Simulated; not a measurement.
# Energy of open-framework Si₂₄ (space group No. 63) less that of diamond-structure Si, by level of theory

No measured value is used here.

```json
[
 {"level (code)": "LDA", "value (meV/atom)": "98"},
 {"level (code)": "PBE", "value (meV/atom)": "(withheld)"},
 {"level (code)": "PBE-D3(BJ)", "value (meV/atom)": "116"},
 {"level (code)": "PBE-D4", "value (meV/atom)": "116"},
 {"level (code)": "r²SCAN-D4", "value (meV/atom)": "119"},
 {"level (code)": "r²SCAN+rVV10", "value (meV/atom)": "119"},
 {"level (code)": "HSE06", "value (meV/atom)": "(withheld)"}
]
```

**Question.** Complete the blanks.

**Answer.** 
- PBE, value (meV/atom): 90
- HSE06, value (meV/atom): 101

LDA, PBE, PBE-D3(BJ), PBE-D4, r²SCAN-D4, r²SCAN+rVV10: the relaxation could not lower the start's symmetry, so the cell can be a saddle point above a distorted one. Values are at the level's own equilibrium cell; under HSE06, the No. 63 phase is at the r²SCAN cell and diamond-structure Si at its own HSE06 cell. The program's density-functional and Hartree–Fock values are scalar-relativistic unless marked +SOC, with PAW data made under PBE.
